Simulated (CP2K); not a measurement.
# C2H6OS (dimethyl sulfoxide) at AM1

What is the energy change on altering one bond length of C2H6OS (dimethyl sulfoxide) at AM1? 

Program for the calculation: CP2K 2026.2.

## (1) The system as given

C2H6OS: 10 atoms, total charge 0, spin state singlet. As SMILES, `CS(C)=O`. The shape is that of a GFN2-xTB optimisation.

Bond lengths: C1–S2 1.851 Å, S2–C3 1.851 Å, S2–O4 1.461 Å, C1–H5 1.085 Å, C1–H6 1.084 Å, C1–H7 1.084 Å, C3–H8 1.083 Å, C3–H9 1.084 Å, C3–H10 1.085 Å. Some angles: C1–S2–C3 94.6°, C1–S2–O4 105.9°, C3–S2–O4 105.9°, S2–C1–H5 107.5°, S2–C1–H6 109.6°, S2–C1–H7 108.7°, S2–C3–H8 109.6°, S2–C3–H9 108.6°, S2–C3–H10 107.5°, H5–C1–H6 109.7°.

## (2) Energy and gradient at AM1

File gas.inp:

```
&FORCE_EVAL
   METHOD QS
   &DFT
      CHARGE 0
      MULTIPLICITY 1
      &QS
         METHOD AM1
         EPS_DEFAULT 1.0E-10
         &SE
            &COULOMB
               CUTOFF [angstrom] 50
               RC_RANGE [angstrom] 0
            &END COULOMB
            &EXCHANGE
               CUTOFF [angstrom] 50
               RC_RANGE [angstrom] 0
            &END EXCHANGE
         &END SE
      &END QS
      &POISSON
         PERIODIC NONE
         POISSON_SOLVER ANALYTIC
      &END POISSON
      &SCF
         SCF_GUESS ATOMIC
         EPS_SCF 1.0E-07
         MAX_SCF 40
         &OT ON
            MINIMIZER DIIS
            PRECONDITIONER FULL_ALL
         &END OT
         &OUTER_SCF
            EPS_SCF 1.0E-07
            MAX_SCF 10
         &END OUTER_SCF
      &END SCF
      &PRINT
         &MOMENTS
            PERIODIC F
            REFERENCE COM
            MAX_MOMENT 1
         &END MOMENTS
         &MO_CUBES
            NLUMO 3
            NHOMO -1
            WRITE_CUBE F
         &END MO_CUBES
         &HIRSHFELD OFF
         &END HIRSHFELD
      &END PRINT
   &END DFT
   &SUBSYS
      &CELL
         ABC [angstrom] 12.7 13.4 13.2
         PERIODIC NONE
      &END CELL
      &COORD
         SCALED T
         C    0.45986772   0.57142164   0.45392992
         S    0.53408425   0.45293955   0.44372538
         C    0.55771024   0.44167090   0.58160720
         O    0.45630236   0.37642388   0.41876402
         H    0.43279134   0.59094776   0.37852992
         H    0.39276299   0.56112164   0.50360341
         H    0.51221260   0.62873134   0.48255038
         H    0.48314724   0.44210672   0.62147008
         H    0.60723701   0.50313806   0.60562462
         H    0.59772756   0.37126866   0.59453220
      &END COORD
   &END SUBSYS
   &PRINT
      &FORCES ON
      &END FORCES
   &END PRINT
&END FORCE_EVAL

&GLOBAL
   PROJECT gas
   RUN_TYPE ENERGY_FORCE
   PRINT_LEVEL MEDIUM
&END GLOBAL
```

Command:

```bash
$ OMP_NUM_THREADS=1 cp2k.psmp -i gas.inp > gas.out 2>&1
```

Output:

```text
CP2K| version string:                                       CP2K version 2026.2
[...]
 GLOBAL| Method name                                                        CP2K
[...]
 GLOBAL| Run type                                                   ENERGY_FORCE
[...]
                             - Atoms:                                         10
[...]
                             - Spherical basis functions:                     22
[...]
 Number of electrons:                                                         26
[...]
     1 OT DIIS     0.15E+00    0.0     0.44947207       -26.3448090914 -2.63E+01
[...]
     8 OT DIIS     0.15E+00    0.0     0.00000005       -31.3507681886 -6.96E-13
  *** SCF run converged in     8 steps ***
  Core-core repulsion energy [eV]:                           1713.31005114112827
  Core Hamiltonian energy [eV]:                             -1366.68718868935048
  Two-electron integral energy [eV]:                        -2399.44129965880666
  Electronic energy [eV]:                                   -2566.40783851875403
  Total energy [eV]:                                         -853.09778737762542
  Atomic reference energy [eV]:                               851.68108242624010
  Heat of formation [kcal/mol]:                               -32.66999488354662
[...]
 SE_DIPOLE| Moment [Debye]         -2.57652076      -2.49519188      -0.67449999
 SE_DIPOLE| Derivative [a.u.]       0.00000000       0.00000000       0.00000000
 *** WARNING in qs_scf_post_se.F:140 :: Printing of MO cube files not ***
 *** implemented for Semi-Empirical method.                           ***
 ENERGY| Total FORCE_EVAL ( QS ) energy [hartree]            -31.350768188589640
 FORCES| Atomic forces [hartree/bohr]
 FORCES|   Atom     x               y               z               |f|
 FORCES|      1  2.29307398E-02 -4.24555730E-02 -5.98573467E-03   4.86222534E-02
 FORCES|      2  4.15762027E-03  3.60894858E-02  3.40173159E-02   4.97686103E-02
 FORCES|      3 -7.47602294E-03  9.29546663E-04 -4.81516846E-02   4.87374569E-02
 FORCES|      4 -1.13934449E-02 -1.01156006E-02 -2.05530263E-03   1.53740115E-02
 FORCES|      5 -6.41947969E-03  4.95481627E-03 -1.64423642E-02   1.83333375E-02
 FORCES|      6 -1.45491082E-02  1.04998930E-04  1.11267120E-02   1.83164215E-02
 FORCES|      7  1.04208838E-02  1.20960551E-02  7.16650908E-03   1.75005206E-02
 FORCES|      8 -1.51508272E-02  3.87365832E-04  1.11922591E-02   1.88404958E-02
 FORCES|      9  9.23270772E-03  1.39158345E-02  5.34608392E-03   1.75349353E-02
 FORCES|     10  8.24693134E-03 -1.59069295E-02  3.78620602E-03   1.83133187E-02
 FORCES| Sum    -5.82867088E-16  5.75928194E-16 -2.77555756E-17
 FORCES| Total atomic force                                       8.19876636E-16
[...]
```

It took 0.99 s on 1 thread of Arm Neoverse N1, shared host; peak memory 0.14 GiB.

## (3) The distorted shape

File mol.inp:

```
&GLOBAL
   PROJECT_NAME mol
   RUN_TYPE ENERGY_FORCE
   PRINT_LEVEL MEDIUM
&END GLOBAL
&FORCE_EVAL
   METHOD Quickstep
   &DFT
      CHARGE 0
      MULTIPLICITY 1
      &QS
         METHOD AM1
         EPS_DEFAULT 1.0E-10
         &SE
            &COULOMB
               CUTOFF [angstrom] 50
               RC_RANGE [angstrom] 0
            &END COULOMB
            &EXCHANGE
               CUTOFF [angstrom] 50
               RC_RANGE [angstrom] 0
            &END EXCHANGE
         &END SE
      &END QS
      &POISSON
         PERIODIC NONE
         POISSON_SOLVER ANALYTIC
      &END POISSON
      ! SCF settings
      &SCF
         SCF_GUESS ATOMIC
         EPS_SCF 1.0E-07
         MAX_SCF 40
         &OT ON
            MINIMIZER DIIS
            PRECONDITIONER FULL_ALL
         &END OT
         &OUTER_SCF
            EPS_SCF 1.0E-07
            MAX_SCF 10
         &END OUTER_SCF
      &END SCF
      ! extra output
      &PRINT
         &MOMENTS
            PERIODIC F
            REFERENCE COM
            MAX_MOMENT 1
         &END MOMENTS
         &MO_CUBES
            NLUMO 3
            NHOMO -1
            WRITE_CUBE F
         &END MO_CUBES
         &HIRSHFELD OFF
         &END HIRSHFELD
      &END PRINT
   &END DFT
   ! structure
   &SUBSYS
      &CELL
         ABC [angstrom] 13.4 13.4 13.3
         PERIODIC NONE
      &END CELL
      &COORD
         SCALED T
         C    0.43849515   0.57142164   0.45022143
         S    0.50883470   0.45293955   0.44009361
         C    0.53122649   0.44167090   0.57693872
         O    0.43511604   0.37642388   0.41531992
         H    0.41283321   0.59094776   0.37538835
         H    0.37489590   0.56112164   0.49952143
         H    0.48810560   0.62873134   0.47862669
         H    0.46055858   0.44210672   0.61650188
         H    0.62510410   0.56460321   0.62461165
         H    0.56915336   0.37126866   0.58976654
      &END COORD
   &END SUBSYS
   &PRINT
      &FORCES ON
      &END FORCES
   &END PRINT
&END FORCE_EVAL
```

Command:

```bash
$ OMP_NUM_THREADS=1 cp2k.psmp -i mol.inp > mol.out 2>&1
```

Output:

```text
CP2K| version string:                                       CP2K version 2026.2
[...]
 GLOBAL| Method name                                                        CP2K
[...]
 GLOBAL| Run type                                                   ENERGY_FORCE
[...]
                             - Atoms:                                         10
[...]
                             - Spherical basis functions:                     22
[...]
 Number of electrons:                                                         26
[...]
     1 OT DIIS     0.15E+00    0.0     0.43766858       -26.3606011284 -2.64E+01
[...]
     8 OT DIIS     0.15E+00    0.0     0.00000006       -31.1597219276 -8.95E-13
  *** SCF run converged in     8 steps ***
  Core-core repulsion energy [eV]:                           1676.34156036246509
  Core Hamiltonian energy [eV]:                             -1359.64936642582643
  Two-electron integral energy [eV]:                        -2329.18269634224407
  Electronic energy [eV]:                                   -2524.24071459694824
  Total energy [eV]:                                         -847.89915423448338
  Atomic reference energy [eV]:                               851.68108242624010
  Heat of formation [kcal/mol]:                                87.21334287271131
[...]
 SE_DIPOLE| Moment [Debye]         -2.73453053      -2.67424917      -0.89432102
 SE_DIPOLE| Derivative [a.u.]       0.00000000       0.00000000       0.00000000
 *** WARNING in qs_scf_post_se.F:140 :: Printing of MO cube files not ***
 *** implemented for Semi-Empirical method.                           ***
 ENERGY| Total FORCE_EVAL ( QS ) energy [hartree]            -31.159721927563716
 FORCES| Atomic forces [hartree/bohr]
 FORCES|   Atom     x               y               z               |f|
 FORCES|      1  2.22736911E-02 -4.20270220E-02 -6.57155716E-03   4.80163853E-02
 FORCES|      2  1.43585394E-02  4.71671409E-02  4.02958703E-02   6.36762436E-02
 FORCES|      3  1.98898302E-02  3.76992910E-02 -3.60395131E-02   5.58183517E-02
 FORCES|      4 -1.29850621E-02 -1.21387392E-02  6.37031168E-04   1.77866983E-02
 FORCES|      5 -6.42069354E-03  4.97347919E-03 -1.64414109E-02   1.83379604E-02
 FORCES|      6 -1.44706332E-02  4.63315565E-05  1.11799174E-02   1.82863863E-02
 FORCES|      7  1.06329472E-02  1.18611242E-02  7.37995182E-03   1.75558971E-02
 FORCES|      8 -9.72817682E-04  1.44350577E-02  1.49230167E-02   2.07849390E-02
 FORCES|      9 -4.93527429E-02 -6.42446387E-02 -2.42250940E-02   8.45572114E-02
 FORCES|     10  1.70469415E-02  2.22797527E-03  8.86178787E-03   1.93414935E-02
 FORCES| Sum     1.27675648E-15  2.91433544E-16 -4.16333634E-16
 FORCES| Total atomic force                                       1.37418132E-15
[...]
```

It took 1 s on 1 thread of Arm Neoverse N1, shared host; peak memory 0.14 GiB.

## (4) What came out

Level: AM1.

| quantity | value |
| --- | --- |
| first shape: total energy | -31.35077 Eh |
| first shape: dipole moment | 3.65 D |
| first shape: heat of formation at this unrelaxed shape | -32.7 kcal/mol |
| first shape: largest force on an atom | 2.559 eV/Å |
| distorted shape: total energy | -31.15972 Eh |
| distorted shape: dipole moment | 3.93 D |
| distorted shape: heat of formation at this unrelaxed shape | 87.2 kcal/mol |
| distorted shape: largest force on an atom | 4.348 eV/Å |
| energy change with the C3–H9 bond stretched from 1.084 to 2.168 Å | 5.199 eV |

One bond (distorted shape) is far stretched, which a spin-restricted single reference describes badly. With the C3–H9 bond stretched from 1.084 to 2.168 Å the energy rises by 5.20 eV (120 kcal/mol). The first shape isn't relaxed at this level, so the change isn't measured from a minimum. A restricted reference can't describe the breaking bond well at this length. The largest force (first shape) is 2.56 eV/Å: the shape isn't a stationary point for this species at this level.
